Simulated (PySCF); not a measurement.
An unknown gives this computed stick spectrum. Level of theory: TDDFT B3LYP/def2-SVPD, vertical, gas phase, core orbitals frozen in the response (PySCF). Geometries: PBE0-D3(BJ)/def2-SVP, one conformer each.

| state | E (eV) | f |
| --- | --- | --- |
| S1 | 6.69 | 0.102 |
| S2 | 7.04 | 0.119 |
| S3 | 7.20 | 0.173 |
| S4 | 7.32 | 0.0012 |
| S5 | 7.43 | 0.011 |
| S6 | 7.45 | 0.0039 |
| S7 | 7.66 | 0.0067 |
| S8 | 7.68 | 0.098 |
| S9 | 7.95 | 0.0008 |
| S10 | 8.16 | 0.0026 |

Triplets computed (Tamm–Dancoff): 4.37, 6.27, 6.65, 6.77 eV.

Orbital energies (eV): HOMO-3 -9.95, HOMO-2 -9.18, HOMO-1 -9.11, HOMO -7.55, LUMO -0.48, LUMO+1 0.24, LUMO+2 0.53.

Question: Which candidate is it? All have the formula C5H7N.
A. `C=N[C@H]1CC1=C`
B. `C(C(=N)C=C)=C`
C. `C/C=C/CC#N`

Answer: C. Its S1, at 6.69 eV, is the highest among the candidates; the nearest of the others has S1 at 4.97 eV. S1 is HOMO→LUMO+1 (59%), HOMO→LUMO (37%). Löwdin shares by element: HOMO carbon 83% or more (atoms not listed hold the other 17%); LUMO carbon 66% or more, nitrogen 6% (atoms not listed hold the other 28%). At the same level the other candidates give, for their lowest levels:
- `C=CC(=N)C=C`: 4.01 eV (f 0.002); 4.75 eV (f 0.048); 5.29 eV (f 0.177); 6.21 eV (f 0.013); 6.46 eV (f 0.347); T1 2.91 eV; HOMO -7.13, LUMO -2.14 eV
- `C=N[C@H]1CC1=C`: 4.97 eV (f 0.002); 5.84 eV (f 0.049); 5.94 eV (f 0.004); 6.00 eV (f 0.050); 6.52 eV (f 0.264); T1 4.19 eV; HOMO -7.20, LUMO -0.79 eV

The values belong to the conformer `[CH3:1]/[CH:2]=[CH:3]/[CH2:4][C:5]#[N:6]`: C2–C3–C4–C5 -121°.

Timing: 3 timed runs behind this (TDDFT B3LYP/def2-SVPD; inputs of 13 atoms) took 59 s to 2.4 min of wall time each, on one thread of various Arm Neoverse and Intel Xeon processors. The hosts were shared with other jobs, which can slow a run.
